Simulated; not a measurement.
in.yaml

```yaml
crystal:
  periodic: [false, false, false]
  atoms:
    - {symbol: Al, position_ang: [0.110424, 0.274183, 2.371175]}
    - {symbol: Ga, position_ang: [-0.054450, -0.153397, 0.034723]}
    - {symbol: S, position_ang: [0.022170, 0.131256, -2.182137]}
    - {symbol: H, position_ang: [0.105279, -0.904122, 3.543156]}
basis:
  gaussian: {orbitals: STO-3G}
magnetization: {spin_polarized: false, initial_magnetization: 3}
hamiltonian: {xc: pbe0}
correlation: {active_space: {window: {electrons: 5, orbitals: 5}}}
```

```sh
$ dft run in.yaml --threads 1 --pin off --events-out ev --progress --plain --max-ram 2393MiB
```

One thing in this input was set wrong on purpose, beside settings that are merely unusual. What is the gravest fault, and what does the program do?

Active space on a functional. How the run ends: refused.
```
Error: invalid value for `correlation.active_space`: it starts from restricted Hartree–Fock orbitals; set hamiltonian.xc: hf without magnetization.spin_polarized
```

Cost: the calculation behind this (4 atoms in its input) lasted 0.03 s of wall time on one thread of Arm Neoverse V2. The host was shared, so the time is rough. The program was a development build.
